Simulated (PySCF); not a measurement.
# CN⁻: the SCF solver's settings, part 2 of 3

PySCF 2.14.0; each run moves one setting of the base script, with the edits that it forces. The steps go on from the part before.

## 4. Point-group symmetry off

Run 2 changes point-group symmetry: on → off.

File input.py:

```python
from pyscf import gto, scf, mcscf

mol = gto.M(
    atom='C 0 0 0; N 0 0 1.187',
    basis='def2-svpd',
    charge=-1,
    spin=0,
    verbose=4,
)
mf = scf.RHF(mol)
mf.kernel()
mc = mcscf.CASCI(mf, 6, 8)
mc.kernel()
mc.analyze()
mf.dip_moment()
print('orbital energies (hartree):', mf.mo_energy[..., max(0, mol.nelec[1]-3):mol.nelec[0]+3].round(4))
```

Command:

```bash
> OMP_NUM_THREADS=1 python input.py
```

Log:

```text
[... 7 set-up lines left out, the same as in an earlier log ...]
[INPUT] symmetry False subgroup None
[... 12 set-up lines left out, the same as in an earlier log ...]
******** <class 'pyscf.scf.hf.RHF'> ********
method = RHF
[... 9 set-up lines left out, the same as in an earlier log ...]
SCF max_cycles = 50
[... 4 set-up lines left out, the same as in an earlier log ...]
init E= -92.0628359694968
  HOMO = -0.273999551289483  LUMO = 0.0986007608745971  gap/eV = 10.13897
cycle= 1 E= -92.1923869181716  delta_E= -0.13  |g|= 0.341  |ddm|=  1.6
  HOMO = -0.119795917209754  LUMO = 0.353374021205837  gap/eV = 12.87561
cycle= 2 E= -92.2135222547058  delta_E= -0.0211  |g|= 0.271  |ddm|= 0.735
  HOMO = -0.165138497044913  LUMO = 0.36157357355795  gap/eV = 14.33257
cycle= 3 E= -92.2291852775736  delta_E= -0.0157  |g|= 0.0401  |ddm|= 0.301
  HOMO = -0.185326942018748  LUMO = 0.359674369881075  gap/eV = 14.83024
cycle= 4 E= -92.2298005382074  delta_E= -0.000615  |g|= 0.0106  |ddm|= 0.087
  HOMO = -0.182015948627793  LUMO = 0.360845317018883  gap/eV = 14.77201
cycle= 5 E= -92.2298441275663  delta_E= -4.36e-05  |g|= 0.00186  |ddm|= 0.0296
  HOMO = -0.18207998573721  LUMO = 0.360923738326511  gap/eV = 14.77588
cycle= 6 E= -92.2298470079945  delta_E= -2.88e-06  |g|= 0.000632  |ddm|= 0.0102
  HOMO = -0.182001926623982  LUMO = 0.361002356926395  gap/eV = 14.77590
cycle= 7 E= -92.2298473237544  delta_E= -3.16e-07  |g|= 0.000137  |ddm|= 0.00395
  HOMO = -0.181989271891794  LUMO = 0.361015733663439  gap/eV = 14.77592
cycle= 8 E= -92.2298473323751  delta_E= -8.62e-09  |g|= 1.31e-05  |ddm|= 0.000541
  HOMO = -0.181989131205364  LUMO = 0.361015490837651  gap/eV = 14.77591
cycle= 9 E= -92.2298473324445  delta_E= -6.94e-11  |g|= 2.31e-06  |ddm|= 3.1e-05
  HOMO = -0.181988962562608  LUMO = 0.361015515707571  gap/eV = 14.77590
Extra cycle  E= -92.2298473324467  delta_E= -2.22e-12  |g|= 1.02e-06  |ddm|= 6.67e-06
converged SCF energy = -92.2298473324467

******** <class 'pyscf.mcscf.casci.CASCI'> ********
CAS (4e+4e, 6o), ncore = 3, nvir = 31
natorb = False
canonicalization = True
sorting_mo_energy = False
******** <class 'pyscf.fci.direct_spin1.FCISolver'> ********
max. cycles = 200
conv_tol = 1e-08
davidson only = False
linear dependence = 1e-12
level shift = 0.001
max iter space = 12
nroots = 1
pspace_size = 400
spin = None
Density matrix diagonal elements [1.99882954e+00 1.99994100e+00 1.99994100e+00 1.99666982e+00
 3.67292674e-03 9.45718872e-04]
CASCI converged
CASCI E = -92.2319264518659  E(CI) = -13.7604055070659  S^2 = 0.0000000
Natural occ [1.99994100e+00 1.99994100e+00 1.99915288e+00 1.99657629e+00
 3.46580003e-03 9.23025629e-04]
Natural orbital (expansion on meta-Lowdin AOs) in CAS space
               #1        #2        #3        #4        #5
0 C 1s           0.00000  -0.00000  -0.00036  -0.00226   0.00090
0 C 2s           0.00000  -0.00000   0.21235  -0.68066  -0.10616
0 C 3s           0.00000  -0.00000  -0.04811  -0.17219   0.58289
0 C 4s           0.00000  -0.00000  -0.02558  -0.05419   0.73037
0 C 2px         -0.62483  -0.06469  -0.00000  -0.00000  -0.00000
0 C 2py          0.06469  -0.62483   0.00000   0.00000  -0.00000
0 C 2pz         -0.00000   0.00000   0.03454   0.68618   0.11701
0 C 3px         -0.03448  -0.00357  -0.00000  -0.00000  -0.00000
0 C 3py          0.00357  -0.03448   0.00000   0.00000  -0.00000
0 C 3pz          0.00000   0.00000  -0.06305   0.03510  -0.21929
0 C 3dxy        -0.00000   0.00000  -0.00000   0.00000  -0.00000
0 C 3dyz         0.00620  -0.05986   0.00000   0.00000   0.00000
0 C 3dz^2       -0.00000   0.00000   0.00986   0.03114  -0.06520
0 C 3dxz        -0.05986  -0.00620  -0.00000  -0.00000   0.00000
0 C 3dx2-y2      0.00000  -0.00000   0.00000   0.00000  -0.00000
0 C 4dxy         0.00000   0.00000  -0.00000  -0.00000  -0.00000
0 C 4dyz         0.00109  -0.01051   0.00000   0.00000   0.00000
0 C 4dz^2        0.00000   0.00000  -0.01379  -0.00149  -0.06309
0 C 4dxz        -0.01051  -0.00109  -0.00000  -0.00000   0.00000
0 C 4dx2-y2     -0.00000  -0.00000   0.00000   0.00000  -0.00000
1 N 1s          -0.00000   0.00000   0.00328   0.00071  -0.00120
1 N 2s           0.00000  -0.00000  -0.53289   0.03007  -0.00665
1 N 3s           0.00000  -0.00000  -0.11501  -0.07176   0.03890
1 N 4s           0.00000  -0.00000  -0.03502  -0.04695   0.16515
1 N 2px          0.76889   0.07960   0.00000   0.00000  -0.00000
1 N 2py         -0.07960   0.76889  -0.00000  -0.00000  -0.00000
1 N 2pz         -0.00000   0.00000   0.80356   0.14739   0.07060
1 N 3px         -0.04072  -0.00422  -0.00000  -0.00000  -0.00000
1 N 3py          0.00422  -0.04072   0.00000   0.00000   0.00000
1 N 3pz          0.00000   0.00000  -0.02655   0.01336  -0.08137
1 N 3dxy        -0.00000  -0.00000   0.00000   0.00000  -0.00000
1 N 3dyz        -0.00334   0.03226  -0.00000  -0.00000   0.00000
1 N 3dz^2       -0.00000  -0.00000   0.04011   0.02838  -0.03180
1 N 3dxz         0.03226   0.00334   0.00000   0.00000   0.00000
1 N 3dx2-y2      0.00000   0.00000  -0.00000  -0.00000   0.00000
1 N 4dxy         0.00000   0.00000  -0.00000   0.00000  -0.00000
1 N 4dyz         0.00152  -0.01469   0.00000   0.00000   0.00000
1 N 4dz^2       -0.00000  -0.00000  -0.00421   0.00997  -0.06375
1 N 4dxz        -0.01469  -0.00152  -0.00000  -0.00000   0.00000
1 N 4dx2-y2      0.00000   0.00000  -0.00000  -0.00000   0.00000
               #6
0 C 1s           0.00073
0 C 2s           0.12827
0 C 3s          -0.15369
0 C 4s           0.02110
0 C 2px          0.00000
0 C 2py          0.00000
0 C 2pz          0.18782
0 C 3px          0.00000
0 C 3py          0.00000
0 C 3pz          0.29337
0 C 3dxy        -0.00000
0 C 3dyz        -0.00000
0 C 3dz^2       -0.13144
0 C 3dxz        -0.00000
0 C 3dx2-y2      0.00000
0 C 4dxy        -0.00000
0 C 4dyz        -0.00000
0 C 4dz^2       -0.26385
0 C 4dxz        -0.00000
0 C 4dx2-y2      0.00000
1 N 1s          -0.00071
1 N 2s          -0.14522
1 N 3s           0.56653
1 N 4s           0.59841
1 N 2px          0.00000
1 N 2py          0.00000
1 N 2pz         -0.00864
1 N 3px         -0.00000
1 N 3py         -0.00000
1 N 3pz          0.21151
1 N 3dxy        -0.00000
1 N 3dyz        -0.00000
1 N 3dz^2       -0.07583
1 N 3dxz        -0.00000
1 N 3dx2-y2     -0.00000
1 N 4dxy        -0.00000
1 N 4dyz        -0.00000
1 N 4dz^2        0.02338
1 N 4dxz        -0.00000
1 N 4dx2-y2     -0.00000
<mo_coeff-mcscf|mo_coeff-hf>  1      1        1.00000000
<mo_coeff-mcscf|mo_coeff-hf>  2      2        1.00000000
<mo_coeff-mcscf|mo_coeff-hf>  3      3        1.00000000
<mo_coeff-mcscf|mo_coeff-hf>  4      4        1.00000000
<mo_coeff-mcscf|mo_coeff-hf>  5      5        1.00000000
<mo_coeff-mcscf|mo_coeff-hf>  6      6        1.00000000
<mo_coeff-mcscf|mo_coeff-hf>  7      7        1.00000000
<mo_coeff-mcscf|mo_coeff-hf>  8      8        1.00000000
<mo_coeff-mcscf|mo_coeff-hf>  9      9        1.00000000
<mo_coeff-mcscf|mo_coeff-hf>  10     10       0.97090567
<mo_coeff-mcscf|mo_coeff-hf>  11     11       0.97090567
<mo_coeff-mcscf|mo_coeff-hf>  12     12       0.99999851
<mo_coeff-mcscf|mo_coeff-hf>  13     13       0.99119733
<mo_coeff-mcscf|mo_coeff-hf>  14     14       0.99119733
<mo_coeff-mcscf|mo_coeff-hf>  15     16       0.92600362
<mo_coeff-mcscf|mo_coeff-hf>  16     15       0.92600362
<mo_coeff-mcscf|mo_coeff-hf>  17     17       0.94038057
<mo_coeff-mcscf|mo_coeff-hf>  18     18       0.94038057
<mo_coeff-mcscf|mo_coeff-hf>  19     19       0.99999871
<mo_coeff-mcscf|mo_coeff-hf>  20     21       0.93131637
<mo_coeff-mcscf|mo_coeff-hf>  21     20       0.93131637
<mo_coeff-mcscf|mo_coeff-hf>  22     22       0.99999728
<mo_coeff-mcscf|mo_coeff-hf>  23     23      -0.69193898
<mo_coeff-mcscf|mo_coeff-hf>  23     24       0.72194400
<mo_coeff-mcscf|mo_coeff-hf>  24     23       0.72194400
<mo_coeff-mcscf|mo_coeff-hf>  24     24       0.69193898
<mo_coeff-mcscf|mo_coeff-hf>  25     25       0.99999939
<mo_coeff-mcscf|mo_coeff-hf>  26     26       0.99987796
<mo_coeff-mcscf|mo_coeff-hf>  27     27       0.99987794
<mo_coeff-mcscf|mo_coeff-hf>  28     28       0.99885413
<mo_coeff-mcscf|mo_coeff-hf>  29     29       0.99885413
<mo_coeff-mcscf|mo_coeff-hf>  30     30       0.99999740
<mo_coeff-mcscf|mo_coeff-hf>  31     31       0.99954603
<mo_coeff-mcscf|mo_coeff-hf>  32     32       0.99954603
<mo_coeff-mcscf|mo_coeff-hf>  33     34       0.99320401
<mo_coeff-mcscf|mo_coeff-hf>  34     33       0.99320401
<mo_coeff-mcscf|mo_coeff-hf>  35     35       0.97450041
<mo_coeff-mcscf|mo_coeff-hf>  36     36       0.97450041
<mo_coeff-mcscf|mo_coeff-hf>  37     37       0.99999955
<mo_coeff-mcscf|mo_coeff-hf>  38     38      -0.61352838
<mo_coeff-mcscf|mo_coeff-hf>  38     39       0.78967228
<mo_coeff-mcscf|mo_coeff-hf>  39     38       0.78967228
<mo_coeff-mcscf|mo_coeff-hf>  39     39       0.61352838
<mo_coeff-mcscf|mo_coeff-hf>  40     40       0.99999962
** Largest CI components **
  [alpha occ-orbitals] [beta occ-orbitals]            CI coefficient
  [0 1 2 3]            [0 1 2 3]                       0.998782925919
 ** Mulliken pop on meta-lowdin orthogonal AOs  **
 ** Mulliken pop  **
pop of  0 C 1s            1.99998
pop of  0 C 2s            1.52211
pop of  0 C 3s            0.06705
pop of  0 C 4s            0.00918
pop of  0 C 2px           0.78917
pop of  0 C 2py           0.78917
pop of  0 C 2pz           1.24802
pop of  0 C 3px           0.00240
pop of  0 C 3py           0.00240
pop of  0 C 3pz           0.01665
pop of  0 C 3dxy          0.00000
pop of  0 C 3dyz          0.00724
pop of  0 C 3dz^2         0.00579
pop of  0 C 3dxz          0.00724
pop of  0 C 3dx2-y2       0.00000
pop of  0 C 4dxy          0.00000
pop of  0 C 4dyz          0.00022
pop of  0 C 4dz^2         0.00047
pop of  0 C 4dxz          0.00022
pop of  0 C 4dx2-y2       0.00000
pop of  1 N 1s            1.99998
pop of  1 N 2s            1.55294
pop of  1 N 3s            0.03966
pop of  1 N 4s            0.00728
pop of  1 N 2px           1.19501
pop of  1 N 2py           1.19501
pop of  1 N 2pz           1.51731
pop of  1 N 3px           0.00335
pop of  1 N 3py           0.00335
pop of  1 N 3pz           0.00452
pop of  1 N 3dxy          0.00000
pop of  1 N 3dyz          0.00210
pop of  1 N 3dz^2         0.00892
pop of  1 N 3dxz          0.00210
pop of  1 N 3dx2-y2       0.00000
pop of  1 N 4dxy          0.00000
pop of  1 N 4dyz          0.00044
pop of  1 N 4dz^2         0.00026
pop of  1 N 4dxz          0.00044
pop of  1 N 4dx2-y2       0.00000
 ** Mulliken atomic charges  **
charge of    0C =     -0.46733
charge of    1N =     -0.53267
Mulliken spin population analysis on meta-Lowdin AOs:
 ** Mulliken pop on meta-lowdin orthogonal AOs  **
 ** Mulliken pop  **
pop of  0 C 1s           -0.00000
pop of  0 C 2s           -0.00000
pop of  0 C 3s           -0.00000
pop of  0 C 4s           -0.00000
pop of  0 C 2px          -0.00000
pop of  0 C 2py           0.00000
pop of  0 C 2pz           0.00000
pop of  0 C 3px          -0.00000
pop of  0 C 3py           0.00000
pop of  0 C 3pz           0.00000
pop of  0 C 3dxy         -0.00000
pop of  0 C 3dyz          0.00000
pop of  0 C 3dz^2        -0.00000
pop of  0 C 3dxz         -0.00000
pop of  0 C 3dx2-y2      -0.00000
pop of  0 C 4dxy         -0.00000
pop of  0 C 4dyz          0.00000
pop of  0 C 4dz^2        -0.00000
pop of  0 C 4dxz         -0.00000
pop of  0 C 4dx2-y2      -0.00000
pop of  1 N 1s            0.00000
pop of  1 N 2s           -0.00000
pop of  1 N 3s            0.00000
pop of  1 N 4s            0.00000
pop of  1 N 2px          -0.00000
pop of  1 N 2py          -0.00000
pop of  1 N 2pz          -0.00000
pop of  1 N 3px           0.00000
pop of  1 N 3py          -0.00000
pop of  1 N 3pz           0.00000
pop of  1 N 3dxy         -0.00000
pop of  1 N 3dyz         -0.00000
pop of  1 N 3dz^2         0.00000
pop of  1 N 3dxz          0.00000
pop of  1 N 3dx2-y2      -0.00000
pop of  1 N 4dxy         -0.00000
pop of  1 N 4dyz          0.00000
pop of  1 N 4dz^2        -0.00000
pop of  1 N 4dxz         -0.00000
pop of  1 N 4dx2-y2      -0.00000
 ** Mulliken atomic charges  **
charge of    0C =      6.00000
charge of    1N =      7.00000
spop of 0 C 1s         -0.00000
spop of 0 C 2s         -0.00000
spop of 0 C 3s         -0.00000
spop of 0 C 4s         -0.00000
spop of 0 C 2px        -0.00000
spop of 0 C 2py         0.00000
spop of 0 C 2pz         0.00000
spop of 0 C 3px        -0.00000
spop of 0 C 3py         0.00000
spop of 0 C 3pz         0.00000
spop of 0 C 3dxy       -0.00000
spop of 0 C 3dyz        0.00000
spop of 0 C 3dz^2      -0.00000
spop of 0 C 3dxz       -0.00000
spop of 0 C 3dx2-y2    -0.00000
spop of 0 C 4dxy       -0.00000
spop of 0 C 4dyz        0.00000
spop of 0 C 4dz^2      -0.00000
spop of 0 C 4dxz       -0.00000
spop of 0 C 4dx2-y2    -0.00000
spop of 1 N 1s          0.00000
spop of 1 N 2s         -0.00000
spop of 1 N 3s          0.00000
spop of 1 N 4s          0.00000
spop of 1 N 2px        -0.00000
spop of 1 N 2py        -0.00000
spop of 1 N 2pz        -0.00000
spop of 1 N 3px         0.00000
spop of 1 N 3py        -0.00000
spop of 1 N 3pz         0.00000
spop of 1 N 3dxy       -0.00000
spop of 1 N 3dyz       -0.00000
spop of 1 N 3dz^2       0.00000
spop of 1 N 3dxz        0.00000
spop of 1 N 3dx2-y2    -0.00000
spop of 1 N 4dxy       -0.00000
spop of 1 N 4dyz        0.00000
spop of 1 N 4dz^2      -0.00000
spop of 1 N 4dxz       -0.00000
spop of 1 N 4dx2-y2    -0.00000
Mulliken atomic spins:
spin of  0C =      0.00000
spin of  1N =      0.00000

WARN: System has nonzero charge -1; the dipole moment is origin-dependent.
Location of origin: [0. 0. 0.]

Dipole moment(X, Y, Z, Debye):  0.00000,  0.00000, -2.62105
orbital energies (hartree): [-0.1825 -0.1825 -0.182   0.361   0.4443  0.45  ]
```

It took 1.5 s on 1 thread of Intel Xeon Platinum 8259CL at 2.50GHz, shared host.

Result: E(SCF) = -92.229847 Eh (no change), 9 cycles, E(CAS) − E(SCF) = -0.00208 Eh.

Natural occupations of the active orbitals: 2.00, 2.00, 2.00, 2.00, 0.00, 0.00. All lie within 0.1 of a whole number.

(Part 2 of 3 ends here.)
